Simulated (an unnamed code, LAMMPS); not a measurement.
## Ladder of methods for the bulk modulus B0 of corundum (α-Al2O3)

Reference value: 254 GPa (measured, 298 K, copied from a table, unchecked, no zero-point or thermal correction, with K' = 4.34, our sources range from 239 to 254; as tabulated in BurnMan's mineral tables).

Question: Put these levels in order of the bulk modulus B0 that they give for corundum (α-Al2O3), smallest first: PBEsol (unnamed code), ionic model grimes1999 (shell model, LAMMPS), ionic model pedone2006 (rigid ions, LAMMPS), r²SCAN (unnamed code).

Answer: PBEsol (242 GPa), r²SCAN (256 GPa), ionic model pedone2006 (274 GPa), ionic model grimes1999 (382 GPa)

Unless a cell is named, each level is at its own relaxed cell (ionic model grimes1999 8.51, ionic model pedone2006 8.34, PBEsol 8.56, r²SCAN 8.49 Å³/atom).

Differences against the reference: ionic model grimes1999 +50 %, ionic model pedone2006 +7.9 %, PBEsol -4.7 %, r²SCAN +0.8 %.

The measured value isn't corrected to a static lattice, so vibrations enter the comparison. A static lattice is as a rule stiffer than a warm one, by over a tenth in soft solids.  Each level is taken at its own relaxed cell. Cutoffs differ between the levels. The unnamed code's density-functional and Hartree–Fock values are scalar-relativistic unless marked +SOC, with PAW data made under PBE.

Empirical potentials (ionic model grimes1999, ionic model pedone2006) are fitted to chosen data: where that held the value shown, agreement is built in, and what lay outside the fit can be far off.

Differences are worked out from the printed values.
